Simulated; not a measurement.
Input file:

```yaml
crystal:
  periodic: [false, false, false]
  atoms:
    - {symbol: Al, position_ang: [0.000000, 0.000000, 0.526386]}
    - {symbol: Al, position_ang: [0.000000, 0.000000, -3.470282]}
    - {symbol: H, position_ang: [0.000000, 0.000000, 2.943896]}
basis:
  gaussian: {orbitals: def2-SVP}
magnetization: {spin_polarized: true, initial_magnetization: 1}
correlation: {method: ccsdt_q, electrons: outside_noble_gas}
frozen_core: true
```

```sh
$ dft run in.yaml --threads 1 --pin off --events-out ev --progress --plain --max-ram 2393MiB
```

**Question.** One thing in this input was set wrong on purpose, beside settings that are merely unusual. What is the gravest fault, and what does the program do?

**Answer.** Unknown input key. How the run ends: refused.
```
Error: YAML parse error: error: line 11 column 1: unknown field `frozen_core`, expected one of crystal, accuracy, basis, kpoints, hamiltonian, magnetization, projection, total_charge, correlation, batch, efield, external_charges, scf, relax, neb, saddle, md, ramp, phonons, dielectric, real_time, elastic, magnetic_configurations, gw, evaluate, workflow, output, checkpoint, execution
  --> <input>:11:1
   |
 9 | magnetization: {spin_polarized: true, initial_magnetization: 1}
10 | correlation: {method: ccsdt_q, electrons: outside_noble_gas}
11 | frozen_core: true
   | ^ unknown field `frozen_core`, expected one of crystal, accuracy, basis, kpoints, hamiltonian, magnetization, projection, total_charge, correlation, batch, efield, external_charges, scf, relax, neb, saddle, md, ramp, phonons, dielectric, real_time, elastic, magnetic_configurations, gw, evaluate, workflow, output, checkpoint, execution
```

The CCSDT(Q)/def2-SVP run behind this (3 atoms in its input) lasted 0.03 s of wall time on one thread of Intel Xeon Platinum 8488C. The host was shared, so the time is rough. The program was a development build.
